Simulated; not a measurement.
# BSiH₅ (singlet): trial inputs and their diagnosis at distance B1–H4 along a hydrogen transfer = 1.501 Å

1 input is run for BSiH₅ (singlet) as typed; the log has to tell whether the result can be used and what must change.

Method: the settings change from run to run; program: unnamed code, Gaussian basis.

## 1. The system

The geometry derives from fragments relaxed apart (PBE0/def2-TZVP) and kept rigid, so it is no stationary point. A hydrogen atom is moved between rigid fragments.

7 atoms, charge 0, spin multiplicity 1.

Atoms are counted from 1 here; the program's logs count them from 0.

Bond lengths: B1–H2 1.193 Å, B1–H3 1.193 Å, Si5–H6 1.526 Å, Si5–H7 1.526 Å. Angles: H2–B1–H3 120.0°, H6–Si5–H7 91.2°.

## 2. Try 1

in.yaml

```yaml
crystal:
  periodic: [false, false, false]
  atoms:
    - {symbol: B, position_ang: [-2.330281, 0.040114, 0.000000]}
    - {symbol: H, position_ang: [-2.927014, 1.073685, 0.000000]}
    - {symbol: H, position_ang: [-2.927014, -0.993457, 0.000000]}
    - {symbol: H, position_ang: [-0.829281, 0.040114, 0.000000]}
    - {symbol: Si, position_ang: [1.019719, 0.040114, 0.000000]}
    - {symbol: H, position_ang: [1.631900, -0.834170, 1.090012]}
    - {symbol: H, position_ang: [1.631900, -0.834170, -1.090012]}
basis:
  gaussian: {orbitals: "6-31G*"}
magnetization: {spin_polarized: false, initial_magnetization: 1}
correlation: {method: bccd_t, electrons: valence}
scf: {omitted_lower_state_checks: [cluster_reference]}
output: {forces: true}
```

Launch:

```
$ dft run in.yaml --threads 1 --pin off --events-out ev --progress --plain --max-ram 2393MiB
```

Output:

```text
Error: a molecule whose nuclei and cores have a total charge of 24 cannot have a net charge of 0 together with 1 unpaired electrons
```

It took 0.06 s on 1 thread of Arm Neoverse V1, shared host.

**Diagnosis.** The run was refused. The number of unpaired electrons doesn't fit the electron count. Cure: make charge and initial_magnetization agree.

## 3. How the runs ended

```csv
try,level,ended,cause,time
1,BCCD(T) on ROHF/6-31G*,refused,the number of unpaired electrons doesn't fit the electron count,0.06 s
```

1 refused.
